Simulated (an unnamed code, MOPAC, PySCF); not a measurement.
Pair of molecules: HCl (SMILES Cl) (first 2 atoms) with H2S (SMILES S); geometry from B3LYP-D3(BJ)/def2-TZVP, rigid monomers moved along the line of their centres of mass till H2···S3 is 2.75 Å.
(charge 0, multiplicity 1):
```xyz
5

Cl    -0.23467     0.31585    -0.70187
H     -0.51165     0.48620     0.55672
S     -0.96610     0.63884     3.26037
H      0.32790     0.40429     3.53464
H     -1.28065    -0.66567     3.32344
```

Counterpoise-corrected where a basis set is named; no monomer relaxation.

The state that PM7 reach isn't checked; PM7 holds dispersion and hydrogen-bond terms.

Programs: unnamed code (Gaussian orbitals); MOPAC for PM7 (differences of heats of formation); PySCF for the dispersion terms. Values without a source in brackets are computed.

Task: Give the interaction energy at the level PBE0-D3(BJ)/def2-TZVPPD.

Result: -161 meV

Task: What interaction energy does PM7 give?

Result: -73 meV

Task: What interaction energy does r2SCAN-D3(BJ)/def2-TZVPPD give?

Result: -152 meV

The unnamed code is a program for electronic structure.
